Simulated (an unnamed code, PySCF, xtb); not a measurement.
Noncovalent pair: C2H4 (SMILES C=C) (first 6 atoms) with CH2O (SMILES C=O); geometry from B3LYP-D3(BJ)/def2-TZVP.
(charge 0, multiplicity 1):
```xyz
10

C     -0.641    -0.470     0.315
C      0.209     0.545     0.246
H     -0.354    -1.423     0.740
H     -1.656    -0.389    -0.057
H     -0.074     1.498    -0.184
H      1.225     0.460     0.613
C     -0.132     0.189     3.483
O      0.760    -0.525     3.848
H      0.025     1.260     3.256
H     -1.168    -0.179     3.356
```

Monomers are frozen at their geometry in the pair; levels with a basis set take the counterpoise correction. Rows marked so take none.

Cores are frozen in the correlated methods. CBS(a, b) extrapolates the correlation energy as X⁻³ and adds the Hartree–Fock energy of set b. Rows in 3-21G carry no dispersion term and start afresh at each structure.

Codes used: unnamed code; PySCF for 3-21G rows, the dispersion terms; xtb for the GFN methods. Each number belongs to the level named beside it.

| level | interaction energy (kcal/mol) |
|---|---|
| GFN1-xTB | -1.11 |
| HF/3-21G (no counterpoise) | -0.72 |
| HF/aug-cc-pVTZ | 0.29 |
| BLYP-D4/def2-TZVPPD | -1.81 |
| PBE0/def2-TZVPPD | -1.03 |
| BHLYP/def2-TZVPPD | -0.63 |
| BHLYP-D4/def2-TZVPPD | -1.90 |
| CCSD/aug-cc-pVDZ | -1.00 |
| MP2/CBS(aug-cc-pVDZ, aug-cc-pVTZ) + ΔCCSD(T)/aug-cc-pVDZ | [?] |

### Question
Some entries are withheld; supply them.

### Answer

- MP2/CBS(aug-cc-pVDZ, aug-cc-pVTZ) + ΔCCSD(T)/aug-cc-pVDZ, interaction energy (kcal/mol): -1.72
